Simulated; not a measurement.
**Zinc-blende AlAs: width of the whole s-p valence band by level of theory**

No measured band width is given here.

```tsv
level (code)	value (eV)	cell (Å³/atom)
LDA	11.91	22.68
PBE	11.86	22.68
PBE-D4	11.85	22.71
dielectric-dependent PBE hybrid	12.43	22.68
Hartree–Fock	16.60	22.68
```

Widths are read from band energies on the run's k points.  The dielectric-dependent PBE hybrid took an exact-exchange fraction of 0.108 (1/ε∞ as computed). Values are at the measured cell; PBE-D4 at the level's own equilibrium cell. Cutoffs and k meshes differ between the levels. The program's density-functional and Hartree–Fock values are scalar-relativistic unless marked +SOC, with PAW data made under PBE.

The program is a quantum-chemistry and plane-wave code.
